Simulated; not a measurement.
## What a trial cell of TiPb3 relaxes into

Computed with DFT PBE, scalar-relativistic, plane waves, PAW.

TiPb3 was placed on the BiF3 (D0_3) structure type (Fm-3m, No. 225), with Ti in place of Bi, Pb in place of F, at a guessed volume.

The final relaxation ran on this input, with the default PAW datasets:

```yaml
crystal:
  lattice:
    - [0.0, 3.8069927801, 3.8069927801]
    - [3.8069927801, 0.0, 3.8069927801]
    - [3.8069927801, 3.8069927801, 0.0]
  atoms:
    - { symbol: Ti, position: [0.0, 0.0, 0.0] }
    - { symbol: Pb, position: [0.5, 0.5, 0.5] }
    - { symbol: Pb, position: [0.25, 0.25, 0.25] }
    - { symbol: Pb, position: [0.75, 0.75, 0.75] }
basis:
  ecutwfc: 420
kpoints:
  mp_grid: { grid: [10, 10, 10] }
hamiltonian:
  xc: pbe
scf:
  occupations: { method: gaussian, width: 0.1 }
output:
  forces: true
  stress: true
  eigenvalues: true
relax:
  adjacent_minimum: "off"
  f_tol: 0.01
  max_steps: 80
  cell: { stress_tol: 0.05 }
```

Launched as:

```bash
dft run input.yaml --threads 1 --pin off --max-ram 2560MiB --backend cpu --events-out ev --progress --plain --runs-dir out
```

Time: 33 s on 1 thread of Intel(R) Xeon(R) Platinum 8488C (Sapphire Rapids), with other jobs on the host, peak memory 0.5 GiB.

The program printed at the end:

```
SCF converged after 8 iterations
Free energy (F): -38217.342027 eV
Harris-Foulkes:  -38217.342027 eV  (|F-HF|=7.28e-12)
Internal energy: -38217.316330 eV  (E = F + TS)
E sigma→0 (E₀):  -38217.329178 eV
Entropy (-TS):   -0.025697 eV (-6.424 meV/atom)
Fermi energy:    11.255190 eV
--- Per-component energies (eV) ---
  E_band       = -282.954996
  E_kinetic    = 1138.282232
  E_local      = -3926.869429  (includes V_loc(G=0)·N_el)
  E_nonlocal   = 1060.152058
  E_hartree    = 1571.614850
  E_xc         = -757.588314
  E_vxc        = -516.745042  (∫ρ·V_xc dr)
  E_paw        = -32267.976313  (= ΣΔE_a)
  E_vpaw       = -1181.004768  (= ΣTr[D̂ρ^β])
  E_aug_tail   = 0.000251  (compensation charges beyond the density's cutoff)
  E_ewald      = -5034.931666
  E_smearing   = -0.025697  (= −TS)
  E_closure    =  0.000000  (closes the sum)
  Σ components = -38217.342027   (vs F -38217.342027, Δ=0.00e0)
--- Forces (eV/Å), atoms counted from 1 ---
  atom   1  Ti     0.00000000     0.00000000     0.00000000
  atom   2  Pb     0.00000000     0.00000000     0.00000000
  atom   3  Pb     0.00000000     0.00000000     0.00000000
  atom   4  Pb     0.00000000     0.00000000     0.00000000
  max |Σ_I F_I| component: 9.71e-17 eV/Å
--- Stress (GPa, compression-positive) ---
       -0.000558       0.000000       0.000000
        0.000000      -0.000558       0.000000
        0.000000       0.000000      -0.000558
  P = ⅓ Tr σ = -0.0006 GPa (-0.006 kbar)
--- Relaxed structure (3 steps of the walk, 3 accepted, 1 SCFs on fresh bases) ---
  F+E_penalty+E_count = -38217.34202701 eV   max|allowed force component| = 2.035e-16 eV/Å   (the final SCF, on the basis selected at the relaxed cell)
  cell:  # Å, volume = 109.8854 Å³
    - [0.000000, 3.801632, 3.801632]
    - [3.801632, 0.000000, 3.801632]
    - [3.801632, 3.801632, 0.000000]
  atoms:
    - { symbol: Ti, position: [0.000000, 0.000000, 0.000000] }
    - { symbol: Pb, position: [0.5, 0.5, 0.5] }
    - { symbol: Pb, position: [0.25, 0.25, 0.25] }
    - { symbol: Pb, position: [0.75, 0.75, 0.75] }
```

Total energies depend on the potentials used, so only differences within one code and one set of settings carry meaning.

The result has space group Fm-3m (No. 225). Around Ti lie 8 Pb at 3.29 Å and 6 Pb at 3.80 Å; Pb on Wyckoff site b (1 atom of the primitive cell) is coordinated by 8 Pb at 3.29 Å and 6 Ti at 3.80 Å; Pb on Wyckoff site c (2 atoms of the primitive cell) has 4 Pb at 3.29 Å, 4 Ti at 3.29 Å and 6 Pb at 3.80 Å.

Against the elements it lies at 0.39 eV/atom. The zero of energy is the elements' standard structures at the same level; no fitted shifts are applied.

The k mesh leaves about 4 meV/atom of noise in metals. Spin–orbit coupling is left out.

A structure relaxed within its symmetry needn't be a true minimum.